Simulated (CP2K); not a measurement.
**CH3AlO (SMILES [CH3][Al]=[O]) at GFN2-xTB**

What is the vertical electron affinity of CH3AlO at GFN2-xTB? 

Program for the calculation: CP2K 2026.2.

4 further runs of the same task are left out: 4 set aside as unsound or not needed.

## 1. Starting point

CH3AlO has 6 atoms, charge 0, and is taken as a singlet. SMILES: `[CH3][Al]=[O]`. The shape is that of a PBE0-D4/def2-TZVP optimisation.

Bond lengths: C1–Al2 1.935 Å, Al2–O3 1.596 Å, C1–H4 1.092 Å, C1–H5 1.092 Å, C1–H6 1.092 Å. Angles: C1–Al2–O3 180.0°, Al2–C1–H4 110.5°, Al2–C1–H5 110.5°, Al2–C1–H6 110.5°, H4–C1–H5 108.4°, H4–C1–H6 108.4°, H5–C1–H6 108.4°.

## 2. The energy at GFN2-xTB

qs.inp reads:

```
&GLOBAL
  PROJECT_NAME qs
  RUN_TYPE ENERGY
  PRINT_LEVEL MEDIUM
&END GLOBAL
&FORCE_EVAL
  METHOD QS
  &DFT
    # Quickstep
    &QS
      METHOD XTB
      EPS_DEFAULT 1.0E-10
      &XTB
        GFN_TYPE TBLITE
        &TBLITE
          METHOD GFN2
        &END TBLITE
        CHECK_ATOMIC_CHARGES F
      &END XTB
    &END QS
    &POISSON
      PERIODIC NONE
      POISSON_SOLVER ANALYTIC
    &END POISSON
    &SCF
      SCF_GUESS ATOMIC
      EPS_SCF 1.0E-06
      MAX_SCF 150
      ADDED_MOS 2
      &DIAGONALIZATION
        ALGORITHM STANDARD
      &END DIAGONALIZATION
      &MIXING
        METHOD DIRECT_P_MIXING
        ALPHA 0.4
      &END MIXING
      &SMEAR ON
        METHOD FERMI_DIRAC
        ELECTRONIC_TEMPERATURE [K] 300
      &END SMEAR
    &END SCF
    # extra output
    &PRINT
      &MOMENTS
        PERIODIC F
        REFERENCE COM
        MAX_MOMENT 1
      &END MOMENTS
      &MO ON
        ENERGIES T
        OCCUPATION_NUMBERS T
        NDIGITS 6
        &EACH
          QS_SCF 0
        &END EACH
        ADD_LAST NUMERIC
      &END MO
      &HIRSHFELD OFF
      &END HIRSHFELD
    &END PRINT
  &END DFT
  # atoms, cell and kinds
  &SUBSYS
    # box in angstrom
    &CELL
      ABC 15 15.4 14.6
      PERIODIC NONE
    &END CELL
    &COORD
      C     -0.412500     0.498200    -0.315400
      Al     0.696700    -0.841400     0.532500
      O      1.611700    -1.946300     1.232100
      H      0.065200     1.479100    -0.263900
      H     -1.383600     0.560900     0.180800
      H     -0.577400     0.249400    -1.366100
    &END COORD
    &TOPOLOGY
      &CENTER_COORDINATES
      &END CENTER_COORDINATES
    &END TOPOLOGY
  &END SUBSYS
&END FORCE_EVAL
```

Started as:

```console
$ OMP_NUM_THREADS=1 cp2k.psmp qs.inp > qs.out
```

Standard output:

```text
CP2K| version string:                                       CP2K version 2026.2
[...]
 GLOBAL| Method name                                                        CP2K
[...]
 GLOBAL| Run type                                                         ENERGY
[...]
                             - Atoms:                                          6
[...]
                             - Spherical basis functions:                     20
[...]
 Number of electrons:                                                         16
[...]
  *** SCF run converged in    20 steps ***
[...]
  Fermi energy:                                                -0.28983440467191
[...]
 TB_DIPOLE| Moment [Debye]         -3.02352262       3.65114194      -2.31155288
 TB_DIPOLE| Derivative [a.u.]       0.00000000       0.00000000       0.00000000
[...]
 ENERGY| Total FORCE_EVAL ( QS ) energy [hartree]             -8.813961943102631
[...]
```

It took 1.2 s on 1 thread of Intel Xeon Platinum 8259CL at 2.50GHz (Skylake/Cascade Lake), shared host; peak memory 0.22 GiB.

## 3. The doublet anion

gas.inp reads:

```
&GLOBAL
   PROJECT gas
   RUN_TYPE ENERGY
   PRINT_LEVEL MEDIUM
&END GLOBAL
&FORCE_EVAL
   METHOD Quickstep
   &DFT
      CHARGE -1
      MULTIPLICITY 2
      LSD T
      &QS
         METHOD XTB
         EPS_DEFAULT 1.0E-10
         &XTB
            GFN_TYPE TBLITE
            &TBLITE
               METHOD GFN2
            &END TBLITE
            CHECK_ATOMIC_CHARGES F
         &END XTB
      &END QS
      &POISSON
         PERIODIC NONE
         POISSON_SOLVER ANALYTIC
      &END POISSON
      &SCF
         SCF_GUESS ATOMIC
         EPS_SCF 1.0E-06
         MAX_SCF 150
         ADDED_MOS 2
         &DIAGONALIZATION
            ALGORITHM STANDARD
         &END DIAGONALIZATION
         &MIXING
            METHOD DIRECT_P_MIXING
            ALPHA 0.4
         &END MIXING
         &SMEAR ON
            METHOD FERMI_DIRAC
            ELECTRONIC_TEMPERATURE [K] 300
            FIXED_MAGNETIC_MOMENT 1.0
         &END SMEAR
      &END SCF
      &PRINT
         &MOMENTS
            PERIODIC F
            REFERENCE COM
            MAX_MOMENT 1
         &END MOMENTS
         &MO ON
            ENERGIES T
            OCCUPATION_NUMBERS T
            NDIGITS 6
            &EACH
               QS_SCF 0
            &END EACH
            ADD_LAST NUMERIC
         &END MO
         &HIRSHFELD OFF
         &END HIRSHFELD
      &END PRINT
   &END DFT
   &SUBSYS
      &CELL
         ABC 15 15.4 14.6
         PERIODIC NONE
      &END CELL
      &COORD
         C     -0.412500     0.498200    -0.315400
         Al     0.696700    -0.841400     0.532500
         O      1.611700    -1.946300     1.232100
         H      0.065200     1.479100    -0.263900
         H     -1.383600     0.560900     0.180800
         H     -0.577400     0.249400    -1.366100
      &END COORD
      &TOPOLOGY
         &CENTER_COORDINATES
         &END CENTER_COORDINATES
      &END TOPOLOGY
   &END SUBSYS
&END FORCE_EVAL
```

Started as:

```console
$ OMP_NUM_THREADS=1 cp2k.psmp -i gas.inp > gas.out 2>&1
```

Standard output:

```text
CP2K| version string:                                       CP2K version 2026.2
[...]
 GLOBAL| Method name                                                        CP2K
[...]
 GLOBAL| Run type                                                         ENERGY
[...]
                             - Atoms:                                          6
[...]
                             - Spherical basis functions:                     20
[...]
 Number of electrons:                                                          9
[...]
  *** SCF run converged in    20 steps ***
[...]
  Fermi energy:                                                 0.01441069514997
[...]
 TB_DIPOLE| Moment [Debye]         -1.86486460       2.25198854      -1.42603796
 TB_DIPOLE| Derivative [a.u.]       0.00000000       0.00000000       0.00000000
[...]
 ENERGY| Total FORCE_EVAL ( QS ) energy [hartree]             -8.940150538011908
[...]
```

Run time: 1.1 s. Hardware: 1 thread of Intel Xeon Platinum 8259CL at 2.50GHz (Skylake/Cascade Lake), shared host; peak memory 0.22 GiB.

## 4. Summary of results

Level: GFN2-xTB.

| quantity | value |
| --- | --- |
| singlet CH3AlO: total energy | -8.81396 Eh |
| singlet CH3AlO: dipole moment (from atomic charges alone) | 5.27 D |
| singlet CH3AlO: HOMO energy | -10.90 eV |
| singlet CH3AlO: LUMO energy | -6.99 eV |
| singlet CH3AlO: HOMO–LUMO gap | 3.91 eV |
| singlet CH3AlO: dispersion energy | -4.97 kJ/mol |
| doublet anion: total energy | -8.94015 Eh |
| doublet anion: HOMO energy (highest over α and β) | 0.12 eV |
| doublet anion: LUMO energy (lowest over α and β) | 0.51 eV |
| doublet anion: dispersion energy | -6.68 kJ/mol |
| vertical electron affinity (to the doublet anion) | 3.434 eV |

What this shows: At fixed nuclei the extra electron is bound by 3.43 eV (79 kcal/mol). A minimal valence basis can't be trusted even for the sign of an electron affinity. xTB total energies overstate such differences by several eV unless an empirical shift is taken off; none is applied here. The dipole (singlet CH3AlO) comes from point charges on the atoms alone, without atomic dipoles, so it is partial. 
